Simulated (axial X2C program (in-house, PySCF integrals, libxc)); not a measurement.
# A two-component session on AlLi⁺: properties at the nuclei

Wanted for AlLi⁺: properties at the nuclei, at the two-component level.

Method: two-component X2C with atomic mean-field terms, Al dyall-v3z, Li dyall-cv3z; program: an in-house X2C program for linear molecules on PySCF integrals.

All values are calculated.

**1. Set-up**

File task.json:

```json
{"zs": [13, 3], "q": 1, "bas": ["dyall-v3z", "dyall-cv3z"], "r0": 2.59, "levels": ["PBE0", "HF", "PBE", "TPSSh", "B3LYP"], "nst": 3}
```

Keys: zs atomic numbers; q charge; bas basis sets; r0 starting distance in Å; levels methods (HF also brings MP2); nst determinants followed.

Run with:

```
$ python soeom.py task.json out
```

Nuclei are Gaussian, cores are contracted, and the Gaunt term is on.

**2. Expectation values, lowest determinant**

R = 3.036 Å. State: Ω = 1/2 (unpaired: ω = 1/2).

Output of the PBE0 run:

```text
two-component X2C + atomic mean field  PBE0
basis functions 90  fitting functions 494  grid points 4365
iter        total energy     max residual
   1       -249.979061883     7.08e-05
   2       -249.979061928     3.27e-05
   3       -249.979061951     1.89e-05
   4       -249.979061952     3.25e-06
converged
one-electron -357.51674351  Coulomb 120.95072818  exact exchange -4.94204669  xc functional -15.24053896  nuclear repulsion 6.79773097  atomic mean-field constant -0.02819194
```

The highest occupied spinor is 67% Al p, 18% Li s, 8% Li p.

```csv
level,Eeff magnitude (GV/cm),Ws magnitude Al (kHz),A∥/gI Al (MHz),qzz Al (a.u.),A∥/gI Li (MHz),qzz Li (a.u.)
PBE0,0.0882,0.0667,103,-0.94,76.6,-0.02
HF,0.111,0.0837,50.2,-0.97,72.1,-0.01
PBE,0.0819,0.0619,110,-0.93,81.3,-0.02
TPSSh,0.0894,0.0679,138,-1.00,74.8,-0.02
B3LYP,0.0845,0.064,144,-0.96,92,-0.02
```

Eeff is the effective electric field on the electron dipole moment in this Ω state and Ws the scalar–pseudoscalar constant (defined with the proton number Z and per Ω); A∥ is the parallel hyperfine constant, which follows by multiplying with the nuclear g factor gI = μI/(I μN); qzz is the electric field gradient, eQq0 = 234.96 MHz × Q/barn × qzz. The operators were transformed with the bare-nucleus X2C matrices.

**3. Expectation values, a higher determinant**

R = 3.036 Å. State: Ω = 3/2 (unpaired: ω = 3/2), 1.09 eV above the lowest in the PBE0 search for states (made at or near this distance, with looser thresholds).

Output of the PBE0 run:

```text
two-component X2C + atomic mean field  PBE0
basis functions 90  fitting functions 494  grid points 4365
iter        total energy     max residual
   1       -249.939135374     2.38e-05
   2       -249.939135376     1.26e-05
   3       -249.939135378     3.77e-06
converged
one-electron -357.46013720  Coulomb 120.91323758  exact exchange -4.93673637  xc functional -15.22503842  nuclear repulsion 6.79773097  atomic mean-field constant -0.02819194
```

The highest occupied spinor is 87% Al p, 9% Li p, 3% Li d.

```csv
level,Eeff magnitude (GV/cm),Ws magnitude Al (kHz),A∥/gI Al (MHz),qzz Al (a.u.),A∥/gI Li (MHz),qzz Li (a.u.)
PBE0,0.00767,0.00193,60.1,0.59,-1.09,0.00
HF,0.0605,0.0152,142,0.56,-3.07,0.00
PBE,0.00474,0.00118,52.6,0.58,-1.23,0.00
TPSSh,0.0148,0.00378,91.8,0.60,-1.77,0.00
B3LYP,0.00371,0.000933,71,0.60,-0.272,0.00
```

**4. What came out**

| quantity | value |
| --- | --- |
| lowest state | Ω = 1/2 (unpaired: ω = 1/2) |
| Eeff magnitude (GV/cm), PBE0 | 0.0882 |
| Ws magnitude Al (kHz), PBE0 | 0.0667 |
| A∥/gI Al (MHz), PBE0 | 103 |
| qzz Al (a.u.), PBE0 | -0.94 |
| higher state | Ω = 3/2 (unpaired: ω = 3/2) |
| Eeff magnitude (GV/cm), PBE0, higher state | 0.00767 |
| Ws magnitude Al (kHz), PBE0, higher state | 0.00193 |
| A∥/gI Al (MHz), PBE0, higher state | 60.1 |
| qzz Al (a.u.), PBE0, higher state | 0.59 |

In the first state, the effective field runs from 0.0819 to 0.111 GV/cm over the mean-field levels. The expectation values come from single determinants. Eeff is the effective electric field on the electron dipole moment in this Ω state and Ws the scalar–pseudoscalar constant (defined with the proton number Z and per Ω); A∥ is the parallel hyperfine constant, which follows by multiplying with the nuclear g factor gI = μI/(I μN); qzz is the electric field gradient, eQq0 = 234.96 MHz × Q/barn × qzz. The operators were transformed with the bare-nucleus X2C matrices.

Run times: of two timed runs behind this (inputs of 2 atoms), the shorter took 1.3 s of wall time and the longer 1.4 s, on one thread of Intel Xeon 6975P-C (Granite Rapids). The hosts were shared with other jobs.
